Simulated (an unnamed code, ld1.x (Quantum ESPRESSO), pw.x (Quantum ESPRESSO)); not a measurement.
## Ra (Z = 88): does the PAW potential hold in the solid?

ld1.x (Quantum ESPRESSO) 7.5 input, shortened:

```
&input
   title='Ra', zed=88., rel=1, dft='PBESOL', iswitch=3,
   config='[Rn] 6d0 7s1.75 7p0'
 /
 &inputp
   pseudotype=3, lpaw=.true., tm=.true., lloc=-1, rcloc=4.60,
   nlcc=.true., new_core_ps=.true.,
   which_augfun='BESSEL', rmatch_augfun=2.00
 /
6
6S  1  0   2.00   0.00  2.10  2.70  0.0
7S  2  0   1.75   0.00  2.10  2.70  0.0
6P  2  1   6.00   0.00  2.70  3.45  0.0
7P  3  1   0.00   0.00  2.70  3.45  0.0
6D  3  2   0.00   0.00  3.40  4.60  0.0
6D  3  2   0.00   0.80  3.40  4.60  0.0
 &test
   configts(1)='6s2 6p6 6d0 7s1.75 7p0'
 /
```

Atomic tests: cutoffs needed: 10 Ry and 15 Ry (the cutoffs (Ry, on a coarse ladder) from which the occupation-weighted sum of valence levels, in a spherical-Bessel basis at the reference potential, stays within 10 and 1 mRy of its value at 400 Ry); ghost test: no extra level below or beside the all-electron valence levels (s, p, d, f tested) (spherical-Bessel basis up to 400 Ry, 20 bohr box); configuration tests: test run stopped at test 2 of 7 (negative rho).

Crystal test: fcc Ra in pw.x 7.5, no spin, 9³ k-points, Fermi–Dirac smearing 0.01 Ry, cutoffs 40/320 Ry. The reference is all-electron LAPW (unnamed code) with the same functional, mesh and smearing; V0 and B0 come from Birch–Murnaghan fits to the pressures at five volumes. Errors are pseudo minus all-electron; Δ is the rms difference of the E(V) curves that follow from these fits, minima aligned, over ±6 % about the mean V0. Mesh and smearing are coarse, so the numbers serve the comparison and aren't converged zero-temperature values; the lattice is a test structure that the element need not adopt.

All-electron: a0 = 6.389 Å (V0 = 65.19 Å³/atom), B0 = 7.8 GPa.

Problem. How far does the potential miss the all-electron equation of state?

Solution. mean pressure error (GPa): +0.47; a0 (Å): 6.518; a0 error (%): +2.03; B0 error (%): +10.2; Δ (meV/atom): 7.4. The largest radius (4.60 bohr) exceeds half the bond length (4.33 bohr), so the spheres overlap, which is one possible source of error among others. This is a poor potential for the solid. Atomic configuration tests: test run stopped at test 2 of 7 (negative rho).

| V (Å³/atom) | P all-electron (GPa) | P pseudo (GPa) |
| --- | --- | --- |
| 64.820 | 0.04 | 0.64 |
| 66.526 | -0.15 | 0.37 |
| 68.232 | -0.33 | 0.13 |
| 69.938 | -0.50 | -0.09 |
| 71.644 | -0.64 | -0.28 |

Problem. At the middle volume, how do free energy and pressure move when the wave cutoff is lowered (ecutrho held at 320 Ry)?

Solution.

| cutoff (Ry) | shift of F (meV/atom) | shift of P (GPa) |
| --- | --- | --- |
| 18 | +2.8 | -0.01 |
| 24 | +1.0 | -0.01 |
| 32 | +0.3 | +0.00 |

Input at the middle volume:

```
&control
  calculation='scf', prefix='x', pseudo_dir='./', outdir='./tmp', tstress=.true., disk_io='none'
/
&system
  ibrav=0, nat=1, ntyp=1, ecutwfc=40, ecutrho=320, nbnd=12,
  occupations='smearing', smearing='fd', degauss=0.01
/
&electrons
  conv_thr=1e-09, mixing_beta=0.4, electron_maxstep=70
/
ATOMIC_SPECIES
Ra 1.0 Ra.UPF
CELL_PARAMETERS angstrom
  0.00000000 3.24329188 3.24329188
  3.24329188 0.00000000 3.24329188
  3.24329188 3.24329188 0.00000000
ATOMIC_POSITIONS crystal
Ra 0.0000 0.0000 0.0000
K_POINTS automatic
9 9 9 0 0 0
```

```bash
pw.x < Ra.scf.in > Ra.scf.out
```

Lines of the output:

```
Message from routine setup:
     using ibrav=0 with symmetry is DISCOURAGED, use correct ibrav instead
     lattice parameter (alat)  =       8.6676  a.u.
     unit-cell volume          =     460.4524 (a.u.)^3
     number of electrons       =        10.00
     number of Kohn-Sham states=           12
     kinetic-energy cutoff     =      40.0000  Ry
     charge density cutoff     =     320.0000  Ry
     scf convergence threshold =      1.0E-09
     Exchange-correlation= SLA  PW   PSX  PSC
     number of k points=    35  Fermi-Dirac smearing, width (Ry)=  0.0100
     iteration #  1     ecut=    40.00 Ry     beta= 0.40
     total energy              =    -898.35501514 Ry
     estimated scf accuracy    <       0.04679464 Ry
     iteration #  2     ecut=    40.00 Ry     beta= 0.40
     total energy              =    -898.35023694 Ry
     estimated scf accuracy    <       0.01081525 Ry
     iteration #  3     ecut=    40.00 Ry     beta= 0.40
     total energy              =    -898.35208230 Ry
     estimated scf accuracy    <       0.00053733 Ry
     iteration #  4     ecut=    40.00 Ry     beta= 0.40
     total energy              =    -898.35241675 Ry
     estimated scf accuracy    <       0.00093334 Ry
     iteration #  5     ecut=    40.00 Ry     beta= 0.40
     total energy              =    -898.35285437 Ry
     estimated scf accuracy    <       0.00139879 Ry
     iteration #  6     ecut=    40.00 Ry     beta= 0.40
     total energy              =    -898.35308960 Ry
     estimated scf accuracy    <       0.00363205 Ry
     iteration #  7     ecut=    40.00 Ry     beta= 0.40
     total energy              =    -898.35303448 Ry
     estimated scf accuracy    <       0.00599458 Ry
     iteration #  8     ecut=    40.00 Ry     beta= 0.40
     total energy              =    -898.35272684 Ry
     estimated scf accuracy    <       0.00286259 Ry
     [... 7 iterations left out ...]
     iteration # 16     ecut=    40.00 Ry     beta= 0.40
     total energy              =    -898.35291486 Ry
     estimated scf accuracy    <       0.00001059 Ry
     iteration # 17     ecut=    40.00 Ry     beta= 0.40
     total energy              =    -898.35291490 Ry
     estimated scf accuracy    <       0.00002187 Ry
     iteration # 18     ecut=    40.00 Ry     beta= 0.40
     total energy              =    -898.35291540 Ry
     estimated scf accuracy    <       0.00000780 Ry
     iteration # 19     ecut=    40.00 Ry     beta= 0.40
     total energy              =    -898.35291574 Ry
     estimated scf accuracy    <       0.00000008 Ry
     iteration # 20     ecut=    40.00 Ry     beta= 0.40
     total energy              =    -898.35291564 Ry
     estimated scf accuracy    <          6.6E-09 Ry
     iteration # 21     ecut=    40.00 Ry     beta= 0.40
     total energy              =    -898.35291571 Ry
     estimated scf accuracy    <       0.00000008 Ry
     iteration # 22     ecut=    40.00 Ry     beta= 0.40
     total energy              =    -898.35291573 Ry
     estimated scf accuracy    <       0.00000041 Ry
     iteration # 23     ecut=    40.00 Ry     beta= 0.40
     the Fermi energy is     5.8543 ev
!    total energy              =    -898.35291575 Ry
     estimated scf accuracy    <          1.3E-10 Ry
     smearing contrib. (-TS)   =      -0.00579089 Ry
     convergence has been achieved in  23 iterations
          total   stress  (Ry/bohr**3)                   (kbar)     P=        1.29
     Message from routine punch:
     Nothing written, as per user request (disk_io='none')
```

The run at the middle volume (35 k-points, 23 iterations) took about 62 s on one core of a shared host (Intel(R) Xeon(R) Platinum 8259CL CPU @ 2.50GHz, 96 threads, 755 GiB, load 49).
